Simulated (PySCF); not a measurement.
Donors bound to B(F)3. Gas-phase values, no solvent. One relaxed conformer stands for each flexible species; it need not be the lowest. Strings in code marks are SMILES.

The four lowest singlet excitations (Tamm–Dancoff). Computed with PBE-D3(BJ)/def2-TZVP // PBE-D3(BJ)/def2-SVP (PySCF). Excitations are Tamm–Dancoff values on a coarser integration grid. The basis has no diffuse functions, so Rydberg states are missing or too high.

| state | energy (eV) | wavelength (nm) | oscillator strength |
|---|---|---|---|
| S1 | 4.56 | 272 | 0.000 |
| S2 | 5.01 | 248 | 0.008 |
| S3 | 5.11 | 243 | 0.026 |
| S4 | 5.16 | 240 | 0.003 |

**Question.** Name which member gives these states.
A) [B(F)3(H2O)]
B) [B(F)3(pyridine)]
C) `CN(C)C`
D) [B(F)3(O(CH3)2)]

**Answer.** B, [B(F)3(pyridine)]
